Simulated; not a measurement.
The input, for the program:

```yaml
crystal:
  periodic: [false, false, false]
  atoms:
    - {symbol: B, position_ang: [0.000000, -0.244168, 2.045830]}
    - {symbol: Mg, position_ang: [0.000000, 0.058089, -1.020075]}
    - {symbol: H, position_ang: [0.000000, 1.218175, 2.654372]}
basis:
  gaussian: {orbitals: cc-pVDZ}
correlation: {active_space: {ras: {orbitals: [7, 0, 28], electrons: 14, max_holes: 2, max_particles: 2}, fixed_orbitals: true}}
scf: {lower_state_search: light}
```

```sh
$ dft run in.yaml --threads 1 --pin off --events-out ev --progress --plain --max-ram 2393MiB
```

Task: Roughly how long does this take on 1 thread of Intel Xeon, shared host, and how much host memory?

Result: 1.2 s wall and 0.16 GiB.

```
341 factors; integrals over basis functions are off by at most 1.3e-3 eV
mean field evaluation 1: about -6114.0361 eV, gradient 7.8e0 eV
mean field evaluation 2: about -6114.0372 eV, gradient 7.8e0 eV
mean field evaluation 4: about -6114.5300 eV, gradient 9.6e-1 eV
mean field evaluation 8: about -6114.5415 eV, gradient 5.2e-4 eV
mean field evaluation 16: about -6108.6467 eV, gradient 1.4e0 eV
mean field evaluation 32: about -6108.6954 eV, gradient 2.4e-6 eV
mean field evaluation 64: about -6104.7943 eV, gradient 8.1e0 eV
mean field -6114.54146575 eV, -224.7052542811 hartree, gradient 2.4e-6 eV, S^2 0.000000; 4 other end points of the search recorded, 0 dependent functions left out
reference -6114.54146575 eV, -224.7052542811 hartree; 9, 9 occupied and 28, 28 virtual orbitals, 341 factors
state -6117.91711005 eV, -224.8293069210 hartree
Total energy: -6117.91711005 eV, -224.8293069210 hartree
```

Natural occupations: 1.9999 1.9996 1.9996 1.9996 1.9508 1.9205 1.8828 0.0624 0.0413 0.0404 0.0246 0.0240 0.0207 0.0065 0.0052 0.0050 0.0042 0.0028 0.0021 0.0012 0.0011 0.0011 0.0008 0.0007.
